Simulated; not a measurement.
# CH3BO (SMILES [BH3-]C#[O+]) at HF/STO-3G

Aim: the vertical singlet–triplet gap of CH3BO at HF/STO-3G, from 2 runs. 

Program for the calculation: unnamed code.

55 further runs of the same task are left out: 1 that didn't finish, 54 set aside as unsound or not needed.

## (1) The structure to begin with

CH3BO has 6 atoms, charge 0, and is taken as a singlet. SMILES: `[BH3-]C#[O+]`. The coordinates come from a PBE0-D4/def2-TZVP relaxation.

Bond lengths: B1–C2 1.512 Å, C2–O3 1.127 Å, B1–H4 1.209 Å, B1–H5 1.209 Å, B1–H6 1.209 Å. Angles: B1–C2–O3 179.9°, C2–B1–H4 104.6°, C2–B1–H5 104.5°, C2–B1–H6 104.5°, H4–B1–H5 113.9°, H4–B1–H6 113.9°, H5–B1–H6 113.9°.

## (2) The energy at HF/STO-3G

The input, molecule.yaml:

```yaml
crystal:
  periodic: [false, false, false]
  atoms:
    - {symbol: B, position_ang: [-0.275160, 0.419730, -0.199910]}
    - {symbol: C, position_ang: [0.494180, -0.755680, 0.359250]}
    - {symbol: O, position_ang: [1.068320, -1.631140, 0.776320]}
    - {symbol: H, position_ang: [-1.437140, 0.121710, -0.050320]}
    - {symbol: H, position_ang: [0.069540, 0.485120, -1.356800]}
    - {symbol: H, position_ang: [0.080260, 1.360240, 0.471460]}
basis:
  gaussian: {orbitals: STO-3G}
magnetization: {spin_polarized: false}
hamiltonian: {xc: hf}
accuracy: high
output: {orbitals: {seedname: orbitals}}
```

Command:

```
$ dft run molecule.yaml --threads 1 --pin off --max-ram 3480MiB --events-out events.jsonl --progress --plain --runs-dir runs
```

What it wrote:

```text
Warning: RAYON_NUM_THREADS=1 ignored (pool sized by the plan → 1); use --threads N
Functional definition: HF
  name "HF"
  exchange = exact_x
  correlation = 0
322 factors; integrals over basis functions are off by at most 3.5e-8 eV
mean field evaluation 1: about -3734.6011 eV, gradient 2.7e1 eV
mean field evaluation 2: about -3734.6462 eV, gradient 2.7e1 eV
mean field evaluation 4: about -3736.7423 eV, gradient 2.4e0 eV
mean field evaluation 8: about -3736.7608 eV, gradient 2.6e-2 eV
mean field -3736.76081803 eV, -137.3234271952 hartree, gradient 8.8e-8 eV, S^2 0.000000; 0 other end points of the search recorded, 0 dependent functions left out
reference -3736.76081803 eV, -137.3234271952 hartree; 11, 11 occupied and 7, 7 virtual orbitals, 322 factors
Total energy: -3736.76081803 eV, -137.3234271952 hartree
```

It took 0.1 s on 1 thread of Arm Neoverse V1, shared host.

## (3) The triplet at the same level

The input, in.yaml:

```yaml
crystal:
  periodic: [false, false, false]
  atoms:
    - symbol: B
      position_ang: [-0.275160, 0.419730, -0.199910]
    - symbol: C
      position_ang: [0.494180, -0.755680, 0.359250]
    - symbol: O
      position_ang: [1.068320, -1.631140, 0.776320]
    - symbol: H
      position_ang: [-1.437140, 0.121710, -0.050320]
    - symbol: H
      position_ang: [0.069540, 0.485120, -1.356800]
    - symbol: H
      position_ang: [0.080260, 1.360240, 0.471460]
basis:
  gaussian: {orbitals: STO-3G}
magnetization: {spin_polarized: true, initial_magnetization: 2}
hamiltonian: {xc: hf}
accuracy: high
output: {orbitals: {seedname: orbitals}}
```

Command:

```
$ dft run in.yaml --threads 1 --pin off --max-ram 3480MiB --events-out events.jsonl --progress --plain --runs-dir runs
```

What it wrote, shortened:

```text
Warning: RAYON_NUM_THREADS=1 ignored (pool sized by the plan → 1); use --threads N
[... 2 set-up lines as earlier in the session ...]
[...]
322 factors; integrals over basis functions are off by at most 3.5e-8 eV
[...]
mean field -3729.84169098 eV, -137.0691539659 hartree, gradient 3.4e-8 eV, S^2 2.014073; 7 other end points of the search recorded, 0 dependent functions left out
reference -3729.84169098 eV, -137.0691539659 hartree; 12, 10 occupied and 6, 8 virtual orbitals, 322 factors
Total energy: -3729.84169098 eV, -137.0691539659 hartree
```

It took 0.52 s on 1 thread of Arm Neoverse V1, shared host.

## (4) Results

Level: HF/STO-3G.

| quantity | value |
| --- | --- |
| singlet: total energy | -137.32343 Eh |
| singlet: HOMO energy | -11.02 eV |
| singlet: LUMO energy | 5.60 eV |
| singlet: HOMO–LUMO gap | 16.62 eV |
| triplet: total energy | -137.06915 Eh |
| triplet: HOMO energy (highest over α and β) | -7.51 eV |
| triplet: LUMO energy (lowest over α and β) | -1.25 eV |
| triplet: ⟨S²⟩ | 2.014 |
| vertical energy of the triplet above the singlet | 6.919 eV |

In words: At this shape the triplet lies 6.92 eV (160 kcal/mol) above the singlet. In a minimal basis such a difference can be off by several eV, whatever the method.
